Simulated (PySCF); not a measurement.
CH, charge +1, multiplicity 1. Atoms are numbered in the order given.

```xyz
2

C      0.0000     0.0000    -0.1625
H      0.0000     0.0000     0.9751
```
Charge +1, spin multiplicity 1.

The structure is a stationary point at B3LYP-D3(BJ)/def2-TZVPD.

Level of theory: PySCF with CAM-B3LYP/def2-TZVPD.

Mulliken values depend strongly on the basis, most of all with diffuse functions as here. ESP charges are fitted to the potential on shells at 1.4 to 2.0 van der Waals radii. Atomic charges (e):

```tsv
atom	Mulliken	ESP fit	meta-Löwdin	IAO
C1	0.66	…	0.73	0.69
H2	0.34	…	0.27	0.31
```

**Question.** What belongs in the gaps? (An estimate is asked for; the answer gives what the named calculation found.)

**Answer.** 
- C1, ESP fit: 0.64
- H2, ESP fit: 0.36
